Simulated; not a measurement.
Gas-phase electronic energies from the program, PBE0-D4/def2-TZVP geometries. CBS: MP2 limit from def2 TZ/QZ plus the TZ coupled-cluster correction, frozen cores. This one scheme is used for every species. Functionals use def2-TZVPP. B3LYP here is the variant with VWN-RPA as its local correlation; programs differ in this. HSE06 is defined as in plane-wave codes. Each species was taken in one conformer, which may not be the lowest.

Consider the substitution at a C–Cl bond: `OC(O)(Cl)Cl` + H–F → `OC(O)(F)Cl` + HCl.

```
             level  ΔE (kJ/mol)  difference from CCSD(T)/CBS
            PBE-D4        -27.4                         -3.3
           BLYP-D4        -27.7                         -3.6
            B97M-V        -42.4                        -18.3
          B3LYP-D4        -33.1                         -9.0
               PBE        -31.4                         -7.3
              PBE0        -35.8                        -11.7
             HSE06        -35.5                        -11.4
RPA@PBE/def2-TZVPP        -34.2                        -10.1
      MP2/def2-SVP        -47.6                        -23.5
  CCSD(T)/def2-SVP        -55.4                        -31.3
    MP2/def2-TZVPP        -21.7                          2.4
   CCSD/def2-TZVPP        -37.7                        -13.6
     HF/def2-QZVPP        -58.9                        -34.8
      HF/CBS(def2)        -58.8                        -34.7
     MP2/CBS(def2)        -12.8                         11.3
    CCSD/CBS(def2)        -28.7                         -4.6
       CCSD(T)/CBS        -24.1                            0
```

Largest T1 diagnostic among the species: 0.011.

In def2-TZVPP, CCSD(T) changes the Hartree–Fock value by +26.3 kJ/mol (the triples alone add +4.6 kJ/mol) and MP2 changes it by +37.6 kJ/mol. From PBE to PBE0 (25 % exact exchange), in def2-TZVPP and without D4, ΔE moves by −4.3 kJ/mol.

CCSD(T)/CBS has its own doubt, a few kJ/mol and more with outer-core shells, so smaller differences from it don't rank the levels.

Wall-clock times of runs on species here (2 to 7 atoms): CCSD(T)/def2-QZVPP single point (2 runs), 0.75 to 0.95 s each; PBE-D4/def2-TZVPP single point (4 runs), 0.2 to 3.2 s each; CCSD(T)/def2-SVP single point (4 runs), 0.1 to 4.6 s each; B97M-V/def2-TZVPP single point (4 runs), 0.45 to 11 s each; MP2/def2-QZVPP single point (2 runs), 20 to 33 s each; PBE0-D4/def2-TZVP vibrational analysis (4 runs), 1.2 s to 2.6 min each. They ran on 2 threads of Arm Neoverse V1 (where recorded). Some hosts were shared, so the times are rough. The program was a development build.
